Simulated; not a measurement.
Cost and result for the atomization energy of C2H2FNO (`N#COCF`) (7 atoms, 6 bonds).

Charge 0, multiplicity 1. Geometry: relaxed with PBE0-D4/def2-TZVP. It is one conformer, not always the lowest. Program: an electronic-structure code. Hardware: A = 2 threads of an AMD EPYC 7R13 on a shared host; B = 2 threads of an AMD EPYC 7R13 on a shared host and a share of an NVIDIA H100 80 GB. Times are those of one run each, without the atoms' runs, and a repeat can differ threefold. Electronic energies, without spin–orbit coupling; frozen cores. CCSD(T)/CBS extrapolates def2-TZVPP and def2-QZVPP, and its time is that of the two runs behind it. T1 = 0.014. B3LYP takes the VWN-RPA correlation (the form of Gaussian; ORCA's B3LYP/G).

CCSD(T)/CBS is a level of theory with its own doubt, some kJ/mol a heavy atom from the limit and from the frozen cores, so smaller differences don't rank the functionals.

```tsv
level	functions	wall time	atomization (kJ/mol)	difference from CCSD(T)/CBS	per bond
PBE-D4/def2-TZVPP (with forces) [A]	183	1.7 s	3109.2	169.2	28.2
PBE0-D4/def2-TZVPP [A]	183	1.8 s	2970.3	30.3	5.1
B3LYP-D4/def2-TZVPP (with forces) [A]	183	2.3 s	2953.5	13.5	2.3
r2SCAN-D4/def2-TZVPP (with forces) [A]	183	2.7 s	2954.4	14.4	2.4
B2PLYP/def2-TZVPP [A]	183	3.3 s	2933.3	-6.7	-1.1
ωB97X-V/def2-TZVPP [A]	183	4.5 s	2959.3	19.3	3.2
ωB97M-V/def2-TZVPP (with forces) [A]	183	6 s	2963.9	23.9	4.0
CCSD(T)/def2-TZVPP [B]	183	11 s	2849.7	-90.3	-15.0
CCSD(T)/def2-QZVPP [B]	345	21 s	2903.1	-36.9	-6.2
CCSD(T)/CBS(def2)	–	31 s	2940.0	0.0	0.0
```

The D4 term adds +15.7 kJ/mol with B3LYP and +8.2 kJ/mol with PBE0; it sums over pairs of atoms, weighted by their polarisabilities, and B3LYP, whose exchange is more repulsive, gets the larger term. In def2-TZVPP, CCSD(T) changes the Hartree–Fock value by +955.6 kJ/mol (the triples alone add +75.5 kJ/mol) and MP2 changes it by +1082.1 kJ/mol; breaking electron pairs costs correlation energy, which Hartree–Fock lacks. From PBE to PBE0 (25 % exact exchange), in def2-TZVPP and without D4, the atomization energy moves by −137.2 kJ/mol: exact exchange takes away binding that semilocal exchange gives to molecules.
